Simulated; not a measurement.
Reaction: HOCl (SMILES OCl) → HO (SMILES [OH], doublet) + Cl (doublet) (the Cl-O bond breaks)
Each species at its own B3LYP-D3(BJ)/def2-TZVP minimum.

Quantity: bond dissociation energy (enthalpy at 298 K, B3LYP-D3(BJ) rigid-rotor harmonic-oscillator terms), in kJ/mol. Radicals and triplets start from unrestricted determinants; spin-orbit coupling is neglected. CBS(X,Y): correlation extrapolated as X^-3, Hartree-Fock from the larger set (Q,5: extrapolated as (X+1)exp(-9√X)). A bracket is a step between two methods taken in the basis named. The functionals are non-relativistic, so their misses hold any scalar relativity. 'core' is core correlation in cc-pwCVTZ (1s frozen past Ne), 'X2C' scalar relativity in cc-pVTZ-DK, both at CCSD(T).

CCSD(T)/CBS(cc-pV(Q+d)Z,cc-pV(5+d)Z) + [CCSDT(Q) - CCSD(T)]/cc-pV(T+d)Z + [CCSDTQ - CCSDT(Q)]/cc-pV(D+d)Z + core + X2C gives 239.5 kJ/mol.

**Question.** How far off this value is PBE/def2-TZVPD, in which direction, and which of these levels come nearer: r2SCAN/def2-TZVPD, B3LYP/def2-TZVPD, wB97M-V/def2-TZVPD, CCSD(T)/CBS(cc-pV(Q+d)Z,cc-pV(5+d)Z) + core + X2C?

**Answer.** PBE gives 265.3 kJ/mol, 25.8 kJ/mol above it. Differences of the others: r2SCAN/def2-TZVPD -10.0; B3LYP/def2-TZVPD -19.1; wB97M-V/def2-TZVPD -1.0; CCSD(T)/CBS(cc-pV(Q+d)Z,cc-pV(5+d)Z) + core + X2C -0.5 kJ/mol. Nearer than PBE: r2SCAN/def2-TZVPD, B3LYP/def2-TZVPD, wB97M-V/def2-TZVPD, CCSD(T)/CBS(cc-pV(Q+d)Z,cc-pV(5+d)Z) + core + X2C.
